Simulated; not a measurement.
Chalcopyrite AgAlS₂ was calculated with PBE-D3(BJ) (plane waves, PAW).

Run with plane-wave cutoff 520 eV, 8×8×8 k mesh, Fermi–Dirac smearing 0.01 eV, no spin polarisation, scalar-relativistic PAW data made under PBE.

Shape and atoms are relaxed at each volume.

Pressure at four volumes; x = ln(V/20.827 Å³). One pressure is withheld.

```
V (Å³/atom)        x  P (GPa)
-----------  -------  -------
19.994       -0.0408        ?
20.410       -0.0202     1.51
20.827        0.0000     0.00
21.660        0.0392    -2.54
```

**Question.** Pass a parabola P(x) through the three rows shown, estimate the bulk modulus and its pressure derivative near zero pressure, and predict the withheld pressure.

**Answer.** Slopes between the rows: (0.00 − (1.51))/(0.0000 − (-0.0202)) = -74.75 and (-2.54 − (0.00))/(0.0392 − (0.0000)) = -64.80 GPa. Their difference over the span 0.0594 is c = 9.95/0.0594 = 167.5 GPa, so P(x) = 1.51 + (-74.75)(x − (-0.0202)) + 167.5 (x − (-0.0202))(x − (0.0000)). At the middle row B = −dP/dx = −[-74.75 + 167.5 × 0.0202] = 71.4 GPa, and B′ = dB/dP = 2c/B = 4.7. At x = -0.0408 the parabola gives 3.19 GPa; the run gives 3.19 GPa. The Birch–Murnaghan fit to the energies at all volumes has B0 = 71.0 GPa and B′ = 4.7.

Note: the bulk modulus comes from volumes at which shape and atoms were relaxed.
